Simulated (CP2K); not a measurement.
# PM3 run of SiHF (SMILES F[SiH])

Aim: the vertical ionisation energy of SiHF at PM3, from 2 runs. 

The results are computed with CP2K 2026.2.

2 further runs of the same task are left out: 2 that didn't finish.

## Step 1: The molecule

The species is SiHF (3 atoms), meant as a singlet with charge 0. As SMILES, `F[SiH]`. Geometry: relaxed at PBE0-D4/def2-TZVP.

Bond lengths: F1–Si2 1.612 Å, Si2–H3 1.541 Å. Angles: F1–Si2–H3 96.3°.

## Step 2: A single-point energy at PM3

Contents of qs.inp:

```
&global
  project qs
  run_type ENERGY
  print_level MEDIUM
&end global
&force_eval
  method QUICKSTEP
  &dft
    charge 0
    multiplicity 1
    &qs
      method PM3
      eps_default 1.0E-10
      &se
        &coulomb
          cutoff [angstrom] 50
          rc_range [angstrom] 0
        &end coulomb
        &exchange
          cutoff [angstrom] 50
          rc_range [angstrom] 0
        &end exchange
      &end se
    &end qs
    &poisson
      periodic NONE
      poisson_solver ANALYTIC
    &end poisson
    &scf
      scf_guess ATOMIC
      eps_scf 1.0E-06
      max_scf 40
      &ot ON
        minimizer DIIS
        preconditioner FULL_SINGLE_INVERSE
      &end ot
      &outer_scf
        eps_scf 1.0E-06
        max_scf 10
      &end outer_scf
    &end scf
    &print
      &moments
        periodic F
        reference COM
        max_moment 1
      &end moments
      &mo_cubes
        nlumo 1
        nhomo -1
        write_cube F
      &end mo_cubes
      &hirshfeld OFF
      &end hirshfeld
    &end print
  &end dft
  &subsys
    &cell
      abc [angstrom] 18 17.3 17
      periodic NONE
    &end cell
    &coord
      F      8.008700     8.719000     7.991200
      Si     9.285700     9.324000     8.767300
      H      9.991300     7.976000     9.008800
    &end coord
  &end subsys
&end force_eval
```

On the command line:

```
$ OMP_NUM_THREADS=1 cp2k.psmp qs.inp > qs.out
```

What it wrote:

```text
CP2K| version string:                                       CP2K version 2026.2
[...]
 GLOBAL| Method name                                                        CP2K
[...]
 GLOBAL| Run type                                                         ENERGY
[...]
                             - Atoms:                                          3
[...]
                             - Spherical basis functions:                      9
[...]
 Number of electrons:                                                         12
[...]
     1 OT DIIS     0.80E-01    0.0     0.49888491       -18.1286016189 -1.81E+01
[...]
    37 OT DIIS     0.80E-01    0.0     0.00000047       -19.3938704316 -4.13E-11
  *** SCF run converged in    37 steps ***
  Core-core repulsion energy [eV]:                            220.56865040536849
  Core Hamiltonian energy [eV]:                              -900.10087874318538
  Two-electron integral energy [eV]:                          303.59635111815641
  Electronic energy [eV]:                                    -748.30270318410726
  Total energy [eV]:                                         -527.73405277873871
  Atomic reference energy [eV]:                               526.15744313036271
  Heat of formation [kcal/mol]:                               -36.35748508920574
[...]
 SE_DIPOLE| Moment [Debye]         -0.02929460       0.44963207       0.03380209
 SE_DIPOLE| Derivative [a.u.]       0.00000000       0.00000000       0.00000000
 *** WARNING in qs_scf_post_se.F:140 :: Printing of MO cube files not ***
 *** implemented for Semi-Empirical method.                           ***
 ENERGY| Total FORCE_EVAL ( QS ) energy [hartree]            -19.393870431605659
[...]
```

Run time: 1.4 s. Hardware: 1 thread of Intel Xeon at 2.70GHz, shared host; peak memory 0.19 GiB.

## Step 3: The doublet cation

Contents of qs.inp:

```
&GLOBAL
  PROJECT_NAME qs
  RUN_TYPE ENERGY
  PRINT_LEVEL MEDIUM
&END GLOBAL

&FORCE_EVAL
  METHOD QS
  &DFT
    CHARGE 1
    MULTIPLICITY 2
    UNRESTRICTED_KOHN_SHAM T
    &QS
      METHOD PM3
      EPS_DEFAULT 1.0E-10
      &SE
        &COULOMB
          CUTOFF [angstrom] 50
          RC_RANGE [angstrom] 0
        &END COULOMB
        &EXCHANGE
          CUTOFF [angstrom] 50
          RC_RANGE [angstrom] 0
        &END EXCHANGE
      &END SE
    &END QS
    &POISSON
      PERIODIC NONE
      POISSON_SOLVER ANALYTIC
    &END POISSON
    &SCF
      SCF_GUESS ATOMIC
      EPS_SCF 1.0E-06
      MAX_SCF 40
      &OT ON
        MINIMIZER DIIS
        PRECONDITIONER FULL_SINGLE_INVERSE
      &END OT
      &OUTER_SCF
        EPS_SCF 1.0E-06
        MAX_SCF 10
      &END OUTER_SCF
    &END SCF
    &PRINT
      &MOMENTS
        PERIODIC F
        REFERENCE COM
        MAX_MOMENT 1
      &END MOMENTS
      &MO_CUBES
        NLUMO 1
        NHOMO -1
        WRITE_CUBE F
      &END MO_CUBES
      &HIRSHFELD OFF
      &END HIRSHFELD
    &END PRINT
  &END DFT
  &SUBSYS
    &CELL
      ABC [angstrom] 18 17.3 17
      PERIODIC NONE
    &END CELL
    &COORD
      F      8.008700     8.719000     7.991200
      Si     9.285700     9.324000     8.767300
      H      9.991300     7.976000     9.008800
    &END COORD
  &END SUBSYS
&END FORCE_EVAL
```

On the command line:

```
$ OMP_NUM_THREADS=1 cp2k.psmp -i qs.inp -o qs.out
```

What it wrote:

```text
CP2K| version string:                                       CP2K version 2026.2
[...]
 GLOBAL| Method name                                                        CP2K
[...]
 GLOBAL| Run type                                                         ENERGY
[...]
                             - Atoms:                                          3
[...]
                             - Spherical basis functions:                      9
[...]
 Number of electrons:                                                          6
[...]
     1 OT DIIS     0.80E-01    0.0     0.28636086       -17.7879462818 -1.78E+01
[...]
     6 OT DIIS     0.80E-01    0.0     0.00000089       -19.0933664860 -1.97E-10
  *** SCF run converged in     6 steps ***
  Core-core repulsion energy [eV]:                            220.56865040536849
  Core Hamiltonian energy [eV]:                              -873.90005402348766
  Two-electron integral energy [eV]:                          267.54895810471703
  Electronic energy [eV]:                                    -740.12557497112914
  Total energy [eV]:                                         -519.55692456576071
  Atomic reference energy [eV]:                               526.15744313036271
  Heat of formation [kcal/mol]:                               152.21158613403801
[...]
 SE_DIPOLE| Moment [Debye]         -2.68342939      -2.15062116      -1.72873088
 SE_DIPOLE| Derivative [a.u.]       0.00000000       0.00000000       0.00000000
 *** WARNING in qs_scf_post_se.F:140 :: Printing of MO cube files not ***
 *** implemented for Semi-Empirical method.                           ***
 ENERGY| Total FORCE_EVAL ( QS ) energy [hartree]            -19.093366486048041
[...]
```

Wall time 1.9 s (1 thread of Intel Xeon at 2.70GHz, shared host); peak memory 0.19 GiB.

## Step 4: Summary of results

At PM3:

| quantity | value |
| --- | --- |
| singlet SiHF: total energy | -19.39387 Eh |
| singlet SiHF: dipole moment | 0.45 D |
| singlet SiHF: heat of formation | -36.4 kcal/mol |
| doublet cation: total energy | -19.09337 Eh |
| doublet cation: heat of formation | 152.2 kcal/mol |
| vertical ionisation energy (to the doublet cation) | 8.177 eV |

In words: Removing an electron at fixed nuclei costs 8.18 eV (789 kJ/mol).
